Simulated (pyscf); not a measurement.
Four-centre exchange: H₃Si–O–Cu + HF → F–Cu + HO–SiH₃

Gas phase, singlet surface, charge 0. Bonds broken: Cu1–O2, F7–H8. Bonds formed: Cu1–F7, O2–H8. Structures and frequencies: ωB97X-D3(BJ)/def2-SVP in PySCF.

Transition state (Å):

```xyz
8

Cu    -0.0754     0.2571     1.7337
O     -0.9334     0.5398    -0.0723
Si    -1.9567    -0.4462    -0.9168
H     -3.3282    -0.3348    -0.3354
H     -1.5421    -1.8841    -0.8322
H     -2.0172    -0.0695    -2.3603
F      1.3276     0.4398     0.3077
H      0.2307     0.5315    -0.1738
```

One imaginary mode, 325i cm⁻¹; descent along it reached the two sides named, in the forms told below.

```json
[
 {"bond": "Cu1–O2", "change": "breaks", "reactant side (Å)": "1.886", "saddle": "2.019", "product side": "2.7"},
 {"bond": "F7–H8", "change": "breaks", "reactant side (Å)": "0.993", "saddle": "1.201", "product side": "1.680"},
 {"bond": "Cu1–F7", "change": "forms", "reactant side (Å)": "2.239", "saddle": "2.009", "product side": "1.824"},
 {"bond": "O2–H8", "change": "forms", "reactant side (Å)": "1.491", "saddle": "1.169", "product side": "0.999"}
]
```

Electronic energies relative to the separated reactants (kcal/mol):

```json
[
 {"level": "ωB97X-D3(BJ)/def2-TZVP", "barrier": "-14.3", "reaction energy": "-0.2", "reverse barrier": "-14.1"},
 {"level": "PBE/def2-TZVP", "barrier": "-12.1", "reaction energy": "-1.8", "reverse barrier": "-10.3"},
 {"level": "r²SCAN/def2-TZVP", "barrier": "-14.3", "reaction energy": "-1.2", "reverse barrier": "-13.1"},
 {"level": "B3LYP-D3(BJ)/def2-TZVP", "barrier": "-13.5", "reaction energy": "-1.5", "reverse barrier": "-11.9"},
 {"level": "PBE0-D3(BJ)/def2-TZVP", "barrier": "-14.6", "reaction energy": "-0.7", "reverse barrier": "-13.9"},
 {"level": "M06-2X/def2-TZVP", "barrier": "-19.4", "reaction energy": "-1.2", "reverse barrier": "-18.2"},
 {"level": "ωB97M-D3(BJ)/def2-TZVP", "barrier": "-14.1", "reaction energy": "-1.7", "reverse barrier": "-12.5"},
 {"level": "HF/def2-TZVP", "barrier": "-11.8", "reaction energy": "-4.2", "reverse barrier": "-7.6"}
]
```

With ωB97M-D3(BJ)/def2-TZVP energies and thermal terms (ideal gas, 1 atm, RRHO with modes under 100 cm⁻¹ raised to 100, one conformer, R ln 2 for chiral ones without a mode under 150 cm⁻¹), in kcal/mol:

```csv
T (K),ΔH‡,ΔG‡,ΔH,ΔG
298,-15.3,-5.2,-1.1,-1.4
600,-15.6,5.2,-1.4,-1.5
900,-15.4,15.6,-1.5,-1.6
1200,-15.0,25.9,-1.6,-1.6
```

On the reactant side the descent ends in a bound adduct, 15.9 kcal/mol under the separated species and 1.5 kcal/mol under the saddle at ωB97X-D3(BJ)/def2-TZVP. On the product side the descent ends in an adduct with a Cu–Si, Cu–H contact (not fully relaxed), 30.5 kcal/mol under the separated species and 16.4 kcal/mol under the saddle at ωB97X-D3(BJ)/def2-TZVP. At ωB97X-D3(BJ)/def2-TZVP, PBE, r²SCAN, B3LYP-D3(BJ), PBE0-D3(BJ), ωB97M-D3(BJ)/def2-TZVP, HF the saddle lies under the separated reactants, which points to a path from their complex (located at ωB97X-D3(BJ) alone). At M06-2X this geometry lies under the separated reactants too. All the levels' energies are single points on the ωB97X-D3(BJ)/def2-SVP saddle. At ωB97X-D3(BJ)/def2-TZVP, PBE, r²SCAN, B3LYP-D3(BJ), PBE0-D3(BJ), M06-2X, ωB97M-D3(BJ)/def2-TZVP, HF the saddle lies under the separated products, which points to a path from their complex (located at ωB97X-D3(BJ) alone). This is the saddle that the search found; another between the same sides may lie lower.
